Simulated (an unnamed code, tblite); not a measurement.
Forces on the cluster C5 at its PBE-D4/def2-SVP geometry. The state is a singlet with charge 0.

The xTB rows come from tblite. The restricted singlet is unstable towards broken spin symmetry in Hartree–Fock (as tested in another run); at PBE-D4/def2-TZVP this wasn't settled. Another isomer (singlet) lies 2.21 eV lower at PBE0-D4/def2-TZVP; other spin states weren't run for this one.

GFN1-xTB (tblite), largest force 3.57 eV/Å:

```xyz
5
positions Å, forces eV/Å
C    -0.591   -0.597    0.506   -1.137    0.676    1.670
C     0.283   -0.704   -0.621    1.383    0.368   -1.579
C     1.060    0.240   -1.225   -2.310   -1.389    2.340
C     0.138    0.581    0.051    0.521    2.208    0.195
C    -0.890    0.479    1.288    1.544   -1.862   -2.626
```

GFN2-xTB (tblite), largest force 2.71 eV/Å:

```
C -1.280 0.007 1.591
C 1.210 -0.297 -1.618
C -1.652 -0.999 1.672
C 0.620 2.626 0.232
C 1.102 -1.337 -1.878
```

PBE-D4/def2-TZVP (unnamed code), largest force 0.25 eV/Å:

```
C 0.076 0.160 -0.032
C 0.001 0.169 0.062
C -0.130 -0.185 0.092
C 0.014 0.063 0.005
C 0.039 -0.207 -0.126
```

Wall times with 5 atoms in the input: PBE-D4/def2-TZVP single point in the unnamed code, 0.95 s on 4 threads, on Arm Neoverse V2. The times give a sense of scale. The hosts were shared, and the unnamed code was a development build.
